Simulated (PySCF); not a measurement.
A geometry optimisation on `C=C=CCF`.

Computed with PBE0-D3(BJ)/def2-SVP geometry optimisation, gas phase (PySCF 2.14.0). Start geometry: GFN2-xTB. The input is one job of a driver script: a line of settings, then coordinates in Å.

Input:
```
{"job": {"xc": "PBE0", "basis": "def2-SVP", "d3": "d3bj", "grid": 1, "kind": "geom"}, "charge": 0, "multiplicity": 1}
C      2.067875     0.390516    -0.076060
C      0.880132    -0.104652    -0.198034
C     -0.318501    -0.582185    -0.333820
C     -1.544813     0.082480     0.217240
F     -2.244629    -0.790043     1.022157
H      2.482103     1.062994    -0.810219
H      2.700498     0.140852     0.760356
H     -0.488908    -1.518810    -0.847345
H     -2.232027     0.371427    -0.588039
H     -1.292847     0.952075     0.831235
```

Task: Give the output.

Result: 
```
step   0  E = -254.72853071  max force = 0.017429
step   1  E = -254.73003994  max force = 0.001744
step   2  E = -254.73005254  max force = 0.000357
optimisation converged
```

Energies in Eh; «max force» is the largest Cartesian gradient component in Eh/bohr.

Task: How much energy does the optimisation release, in kcal/mol?

Result: E(step 0) − E(last step) = 0.001522 Eh, which is 1.0 kcal/mol.

In short: final energy -254.73005 Eh after 2 steps; dipole 1.81 D.

Task: Where do the atoms end?

Result: 0.021 Å rms from the input after alignment:
```
atom  x, y, z in Å
C1     2.0219    0.4078   -0.0109
C2     0.8183   -0.0868   -0.1331
C3    -0.3944   -0.5672   -0.2543
C4    -1.6147    0.1146    0.2803
F5    -2.3249   -0.7350    1.0921
H6     2.4354    1.0947   -0.7570
H7     2.6563    0.1453    0.8423
H8    -0.5504   -1.5132   -0.7887
H9    -2.2768    0.4174   -0.5511
H10   -1.3383    1.0158    0.8513
```

Hardware: one thread, Arm Neoverse V1, no GPU (shared host). Cost: 8.3 s of wall time.
Labels such as C1 count atoms from 1, the log's own numbers from 0.
